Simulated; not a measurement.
A run for the program: R-CCSD(T)/aug-cc-pVDZ on CH4 (SMILES C) with ghost functions, monomers drawn apart or pushed together.

Input:
```yaml
crystal:
  periodic: [false, false, false]
  atoms:
    - {symbol: C, position_ang: [-0.10409873, 0.12710597, 5.02486448]}
    - {symbol: H, position_ang: [0.15069693, -0.85280061, 4.62197026]}
    - {symbol: H, position_ang: [-0.96888706, 0.03398440, 5.68044841]}
    - {symbol: H, position_ang: [0.74080647, 0.51449534, 5.59333116]}
    - {symbol: H, position_ang: [-0.33604164, 0.80731046, 4.20703006]}
basis:
  gaussian:
    orbitals: aug-cc-pVDZ
    ghost_atoms:
      - {symbol: C, position_ang: [1.83532536, 0.80634668, 0.80194210]}
      - {symbol: O, position_ang: [0.43781968, 0.76896645, 0.52308322]}
      - {symbol: Se, position_ang: [-0.24134642, -0.88502539, 0.22623493]}
      - {symbol: H, position_ang: [2.09295559, 0.17888515, 1.65841008]}
      - {symbol: H, position_ang: [2.06492450, 1.84779556, 1.03215612]}
      - {symbol: H, position_ang: [2.42249826, 0.48972677, -0.06533730]}
      - {symbol: H, position_ang: [0.16878994, -0.97806809, -1.19631955]}
magnetization: {spin_polarized: false}
correlation: {method: ccsd_t, electrons: outside_noble_gas}
scf: {lower_state_search: off}
```

Program output:

```
WARN dft: RAYON_NUM_THREADS=1 ignored (pool sized by the plan → 1); use --threads N
Functional definition: HF
these checks for a lower state are left out or cut short: stability, starts, cluster_reference, orbital_swaps, neighbouring_geometries, increment
integrals: 0.57 GiB planned
1362 factors; integrals over basis functions are off by at most 1.4e-3 eV
mean field: 0.35 GiB planned
mean field evaluation 1: about -1092.4801 eV, gradient 2.4e1 eV
mean field evaluation 2: about -1092.4800 eV, gradient 2.4e1 eV
mean field evaluation 4: about -1093.8773 eV, gradient 1.5e0 eV
mean field evaluation 8: about -1093.8889 eV, gradient 1.9e-4 eV
mean field -1093.88887110 eV, -40.1996745484 hartree, gradient 8.7e-7 eV, S^2 0.000000; 0 other end points of the search recorded, 0 dependent functions left out
1 core orbitals not correlated
reference -1093.88887110 eV, -40.1996745484 hartree; 4, 4 occupied and 172, 172 virtual orbitals, 1362 factors
second order -4.57291394 eV of doubles, -0.00000000 eV of singles
coupled cluster: 1.73 GiB planned
cycle   1  -5.04699465 eV  change   -4.7e-1 eV  update   4.2e-2
cycle   2  -5.19673453 eV  change   -1.5e-1 eV  update   1.3e-2
cycle   3  -5.20765883 eV  change   -1.1e-2 eV  update   3.0e-3
cycle   4  -5.20791240 eV  change   -2.5e-4 eV  update   8.0e-4
cycle   5  -5.20790113 eV  change    1.1e-5 eV  update   2.0e-4
cycle   6  -5.20793572 eV  change   -3.5e-5 eV  update   5.6e-5
cycle   7  -5.20795194 eV  change   -1.6e-5 eV  update   1.3e-5
cycle   8  -5.20795613 eV  change   -4.2e-6 eV  update   3.8e-6
perturbative correction -0.12263333 eV, -0.0045066919 hartree
Total energy: -1099.21946057 eV, -40.3955700981 hartree
Checks for a lower state left out: stability, starts, cluster_reference, orbital_swaps, neighbouring_geometries, increment
```

Self-consistency was reached.

Cost: very roughly 19 core-seconds.
